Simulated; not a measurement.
Ge in the β-tin structure (I4₁/amd, a metallic high-pressure phase), relaxed at zero pressure: properties by level of theory

| level (code) | lattice parameter a (Å) | c axis length (Å) |
|---|---|---|
| PBE | [?] | 2.845 |
| PBEsol | 5.127 | 2.794 |
| PBE-D3(BJ) | 5.141 | [?] |
| rVV10 | [?] | [?] |
| r²SCAN | [?] | [?] |
| HSE06 | 5.099 | [?] |

Complete the blanks.


- PBE, lattice parameter a (Å): 5.209
- PBE-D3(BJ), c axis length (Å): 2.801
- rVV10, lattice parameter a (Å): 5.290
- rVV10, c axis length (Å): 2.912
- r²SCAN, lattice parameter a (Å): 5.146
- r²SCAN, c axis length (Å): 2.819
- HSE06, c axis length (Å): 2.857

Caveats: hybrids on metals are sensitive to the k mesh (HSE06 ran on 10×10×10 points, the other levels on 16×16×16). The program's density-functional and Hartree–Fock values are scalar-relativistic unless marked +SOC, with PAW data made under PBE.

Static lattice: no zero-point or thermal effects.

The cell was built from the β-tin prototype and relaxed with its symmetry kept. At zero pressure the stable form of Ge is the diamond structure.
